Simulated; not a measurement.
Input for the program: R-wB97X-V/def2-TZVPPD on SiH4 (SMILES [SiH4]) with ghost functions, monomers drawn apart or pushed together. Files ending in .json are basis or fitting sets from the Basis Set Exchange.

Input:
```yaml
crystal:
  periodic: [false, false, false]
  atoms:
    - {symbol: Si, position_ang: [0.16149130, 0.13117094, 0.03924316]}
    - {symbol: H, position_ang: [-1.16059427, 0.47776791, 0.60672008]}
    - {symbol: H, position_ang: [1.15143419, 1.17778745, 0.36702817]}
    - {symbol: H, position_ang: [0.03266934, 0.02505831, -1.43417435]}
    - {symbol: H, position_ang: [0.60231439, -1.17765768, 0.57120317]}
basis:
  gaussian:
    orbitals: def2-TZVPPD.json
    ghost_atoms:
      - {symbol: C, position_ang: [-0.56839544, -0.85065577, 4.93187781]}
      - {symbol: F, position_ang: [0.27093480, 0.14225738, 4.43388126]}
      - {symbol: H, position_ang: [-0.17915344, -1.82199253, 4.62615745]}
      - {symbol: H, position_ang: [-0.58792650, -0.77475011, 6.01929483]}
      - {symbol: H, position_ang: [-1.56774628, -0.69970172, 4.52314248]}
hamiltonian:
  xc: {name: wB97X-V}
scf: {lower_state_search: off}
```

**Question.** Predict the final total energy.

**Answer.** -291.8404 hartree.
